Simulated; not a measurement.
**Equation of state of tin, beta-Sn (white tin)**

Theory: DFT, r2SCAN, plane waves (500 eV) with PAW, scalar-relativistic. The PAW files were generated under PBE, with cores re-solved for the functional.

The cell is scaled uniformly from the relaxed one, with fractional coordinates and shape fixed. Energies are extrapolated to zero smearing, pressures are those at the given smearing. Magnetic state: spin not included.

```
V (Å³/atom)  E − E₀ (meV/atom)  P (GPa)
     24.306               83.0     9.28
     25.411               33.3     5.42
     26.515                7.3     2.37
     27.620                0.0    -0.05
     28.725                7.6    -1.96
     29.830               26.9    -3.47
     30.935               55.5    -4.66
```

Fit a third-order Birch-Murnaghan equation.

V₀ = 27.56 Å³/atom, B₀ = 54 GPa, B₀′ = 4.8.

Run times: 7 timed runs behind this (r2SCAN equation of state; inputs of 2 atoms) needed 2.2 to 3 min of wall time each (median 2.7 min), on one thread (processor not recorded). The program was a development build.
